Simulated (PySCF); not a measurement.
Task: Write Cartesian coordinates for `Clc1ncns1` as optimised with PBE0-D3(BJ)/def2-SVP.

Result: 
```
atom  x, y, z in Å
Cl1    3.8414    0.2713   -1.7885
C2     2.2225    0.4239   -1.2919
N3     1.3962   -0.5639   -1.1580
C4     0.1982   -0.0634   -0.7476
N5     0.0544    1.2232   -0.5611
S6     1.5029    1.9509   -0.9092
H7    -0.6453   -0.7361   -0.5725
```

Any rigid rotation of these coordinates is as good. Atoms count from 1 in this order. The 6 heavy atoms lie in one plane (0.000 Å rms). The 5-membered ring C2–N3–C4–N5–S6 has internal angles of 91.3° to 120.1° (sum 540°, against 540° for a flat polygon); it is planar, 0.00 Å rms from its mean plane, widest ring torsion 0°. N5 (pyridine-type nitrogen) is bent (angle 107.8°). The 3 C–N bonds span 1.295 Å (C2–N3, aromatic) to 1.362 Å (N3–C4, aromatic), a spread of 0.067 Å.

Bonds between heavy atoms (Å): Cl1–C2 1.700, C2–N3 1.295, N3–C4 1.362, C4–N5 1.308, N5–S6 1.658, C2–S6 1.731.

Method: PBE0-D3(BJ)/def2-SVP geometry optimisation, gas phase in PySCF.

Point group: Cs (tolerance 0.08 Å). Stationary, but not proved a minimum.

Run time: the PBE0-D3(BJ)/def2-SVP geometry optimisation behind this (7 atoms in its input) needed 13 s of wall time on one thread (processor not recorded).
